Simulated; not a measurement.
System: 1T (CdI2-type) PtS2. Method: LDA (plane waves, PAW).

Rigid layers, with the in-plane lattice constant held at 3.562 Å and not relaxed at this level, are moved apart or together:

```csv
run,k mesh,layer repeat (Å),energy against free layers (meV/Å²),gap on the mesh (eV)
1,12×12×8,4.74,-20.92,0.214
2,12×12×8,4.89,-19.24,0.480
3,12×12×8,5.04,-17.28,0.617
4,12×12×6,5.24,-14.60,0.745
5,12×12×6,5.54,-10.85,0.948
6,12×12×6,6.04,-6.02,1.227
7,12×12×6,7.04,-1.41,1.500
8,12×12×4,9.04,-0.03,1.658
```

The lowest energy of these points lies at the shortest layer repeat run, 4.74 Å. The stress there still pulls the layers together, so the minimum itself lies at a shorter repeat, outside this range.

Spin–orbit coupling is not included.
